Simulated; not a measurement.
System: CHF$_{3}$, charge 0, singlet. CHF3 (fluoroform, SMILES FC(F)F).
B3LYP-D3(BJ)/def2-TZVP minimum from the program:
```
C
F 1 1.3402
F 1 1.3402 2 108.50
F 1 1.3402 2 108.50 3 117.69
H 1 1.0903 2 110.43 4 121.16
```

Wanted: atomisation energy (electronic, to ground-state atoms), in kcal/mol. Radicals and triplets start from unrestricted determinants; spin-orbit coupling is neglected. CBS(X,Y): correlation extrapolated as X^-3, Hartree-Fock from the larger set (Q,5: extrapolated as (X+1)exp(-9√X)). A bracket is a step between two methods taken in the basis named. The functionals are non-relativistic, so their misses hold any scalar relativity. 'core' is core correlation in cc-pwCVTZ, 'X2C' scalar relativity in cc-pVTZ-DK, both at CCSD(T). For partners of very few electrons the exact lower level stands in for a higher one.

CCSD(T)/CBS(cc-pVQZ,cc-pV5Z) + [CCSDT(Q) - CCSD(T)]/cc-pVDZ + core + X2C gives 460.0 kcal/mol.

Task: How far off this value is PBE/def2-TZVPD, in which direction, and which of these levels come nearer: r2SCAN/def2-TZVPD, B3LYP/def2-TZVPD, PBE0/def2-TZVPD, CCSD(T)/CBS(cc-pVQZ,cc-pV5Z) + core + X2C?

Result: PBE gives 478.1 kcal/mol, 18.1 kcal/mol above it. Differences of the others: r2SCAN/def2-TZVPD 0.8; B3LYP/def2-TZVPD -7.6; PBE0/def2-TZVPD -1.9; CCSD(T)/CBS(cc-pVQZ,cc-pV5Z) + core + X2C -0.7 kcal/mol. Nearer than PBE: r2SCAN/def2-TZVPD, B3LYP/def2-TZVPD, PBE0/def2-TZVPD, CCSD(T)/CBS(cc-pVQZ,cc-pV5Z) + core + X2C.
